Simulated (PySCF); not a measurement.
The numbers are results of M06-2X/def2-TZVP // B3LYP-D3(BJ)/def2-TZVP (PySCF), not measurements. Gas-phase values, no solvent. One relaxed conformer stands for a flexible species; it need not be the lowest. Excitations are Tamm–Dancoff values on a coarser integration grid. The basis has no diffuse functions, so Rydberg states are missing or too high.

Reference species (SMILES): `CC(C)=O` (neutral, multiplicity 1).

* **S1 oscillator strength**: 0.000
* **S1 excitation (TDA)**: 4.32 eV
* **HOMO–LUMO gap**: 9.60 eV

Changed species: `C/C=C/O` (C–C–O–H torsion 180°).

### Question
What does the change do to the S1 oscillator strength, S1 excitation (TDA) and HOMO–LUMO gap?

### Answer
the S1 oscillator strength hardly moves; the S1 excitation (TDA) goes up by 1.81 eV, to 6.13 eV; the HOMO–LUMO gap drops by 0.40 eV, to 9.20 eV.
